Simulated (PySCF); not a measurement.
Match the calculated data to a structure.

All candidates are C4H5N.

| technique | computed result |
| --- | --- |
| Rotational structure | rotational constants A, B, C: 9.380, 4.272, 2.989 GHz [GFN2-xTB] |
| Triplet | lowest triplet excitation (Tamm–Dancoff): 3.71 eV [TDA PBE0/def2-SVPD] |
| Polarisability | 52.6 au [PBE0/def2-SVPD] |
| 1H NMR | chemical shifts (computed TMS as zero) by class: 6.15 (1 H), 6.06 (1 H), 2.08 (3 H) ppm [GIAO PBE0/pcSseg-1] |
| UV, first state | lowest singlet excitation: 6.38 eV (194 nm, f = 0.319) [TDDFT PBE0/def2-SVPD] |
| 13C NMR | chemical shifts (computed TMS as zero) by class: 139.2 (1 C), 126.7 (1 C), 123.8 (1 C), 24.9 (1 C) ppm [GIAO PBE0/pcSseg-1] |

The electronic properties come from PySCF, for the isolated species, density fitting. Levels stand in brackets. Geometry: GFN2-xTB; no solvent, vibrations or thermal averaging. Each NMR value is the plain mean over a class of atoms that symmetry, rotation or inversion makes alike.

Task: Which candidate is it?
A. `C=C(C)C#N`
B. `N#CC1CC1`
C. `C#CCN=C`
D. `C=CC1=NC1`

Result: A. It is `C=C(C)C#N`. Numbering: `[CH2:1]=[C:2]([CH3:3])[C:4]#[N:5]`. Its formula, C4H5N, gives 3 degrees of unsaturation: 0 rings and 3 π bonds in the structure found. 4 carbons fall into 4 classes; from least to most shielded: terminal =CH2 carbon [C1] (139.2 ppm), fully substituted alkene carbon [C2] (126.7 ppm), nitrile carbon [C4] (123.8 ppm), allylic carbon [C3] (24.9 ppm). Hydrogen classes from least to most shielded: 1 H on a terminal =CH2 carbon, C1 (6.15 ppm), 1 H on a terminal =CH2 carbon, C1 (6.06 ppm), 3 H on an allylic carbon, C3 (2.08 ppm). S1 is mainly HOMO→LUMO (weight 0.91); the largest Löwdin shares of the orbital it empties are 0.32 on the terminal =CH2 carbon, 0.26 on the fully substituted alkene carbon, 0.17 on the nitrile nitrogen and 0.11 on the nitrile carbon, of the orbital it fills 0.32 on the terminal =CH2 carbon, 0.24 on the fully substituted alkene carbon, 0.15 on the nitrile nitrogen and 0.12 on the nitrile carbon. The optimised geometry has point group Cs and is an asymmetric top.

The others, at the same levels:
- `C=CC1=NC1` fails: its computed 13C shifts are 173.8 (1 C), 143.1 (1 C), 130.2 (1 C), 19.7 (1 C) ppm, 1H shifts are 7.45 (1 H), 6.72 (1 H), 6.41 (1 H), 1.31 (2 H) ppm and rotational constant A is 16.629 GHz (against 9.380 GHz).
- `C#CCN=C` fails: its computed 13C shifts are 156.2 (1 C), 86.1 (1 C), 80.7 (1 C), 50.1 (1 C) ppm, 1H shifts are 8.05 (1 H), 7.62 (1 H), 4.98 (2 H), 2.05 (1 H) ppm and lowest singlet excitation is 5.06 eV (245 nm, f = 0.002) (against 6.38 eV).
- `N#CC1CC1` fails: it has 3 carbon classes against 4; its computed 13C shifts are 126.7 (1 C), 10.1 (2 C), -2.8 (1 C) ppm, 1H shifts are 1.12 (1 H), 0.94 (2 H), 0.89 (2 H) ppm and rotational constant A is 16.007 GHz (against 9.380 GHz).

Each candidate is one conformer, not necessarily the lowest. The conformers computed, where there is a choice (atom-mapped SMILES and torsion angles):
- `[CH2:1]=[CH:2][C:3]1=[N:4][CH2:5]1`: C1–C2–C3–N4 180°
- `[CH:1]#[C:2][CH2:3][N:4]=[CH2:5]`: C2–C3–N4–C5 1°

Wall-clock times with 10 atoms in the input: PBE0/pcSseg-1 NMR shielding (4 runs), 5.6 to 11 s each; TDDFT PBE0/def2-SVPD (2 runs), 10 to 16 s each. They ran on one thread of Arm Neoverse N1 or Arm Neoverse V1 (where recorded). The times give a sense of scale, and aren't a controlled comparison. Some hosts were shared with other jobs, which can slow a run.
